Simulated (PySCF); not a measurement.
Relatives of 2-butanone: proton affinities (298 K, kJ/mol) at the best site tried

Energies: ωB97X-D3(BJ)/def2-TZVP (PySCF, density fitting, integration grid level 2) on PBE0-D3(BJ)/def2-SVP structures. ωB97X-D3(BJ) is ωB97X-V with D3(BJ) in place of VV10. Enthalpies at 298.15 K use unscaled PBE0-D3(BJ)/def2-SVP harmonic frequencies.

Starting point: 2-butanone, `CCC(C)=O` (C4H8O), 843 (`CCC(C)=[OH+]`).

```jsonl
{"molecule": "propionic acid, CCC(=O)O (C3H6O2)", "value": "815", "change": "-28", "site or products": "CCC(O)=[OH+]"}
{"molecule": "CC(C)=O (C3H6O)", "value": "828", "change": "-15", "site or products": "CC(C)=[OH+]"}
{"molecule": "COC(C)=O (C3H6O2)", "value": "832", "change": "-10", "site or products": "COC(C)=[OH+]"}
{"molecule": "propionamide, CCC(N)=O (C3H7NO)", "value": "889", "change": "46", "site or products": "CCC(N)=[OH+]"}
{"molecule": "N-methylacetamide, CNC(C)=O (C3H7NO)", "value": "902", "change": "59", "site or products": "CNC(C)=[OH+]"}
```

Gas phase, one low conformer a species, no spin-orbit coupling; the best conformer of a species may have been missed, which can turn small differences round.

Q: How does the value change on going from the starting point to methyl propionate, `CCC(=O)OC` (C4H8O2)?

A: It falls by 18 to 824 (`CCC(=[OH+])OC`).

Differences come from unrounded values, so a last digit can differ from that of the printed terms.

Run times: 7 timed runs behind this (inputs of 10 to 14 atoms) took 3.5 to 19 min of wall time each (median 5.7 min), on one thread of various AMD EPYC, Arm Neoverse and Intel Xeon processors. The hosts were shared, so the times are rough.
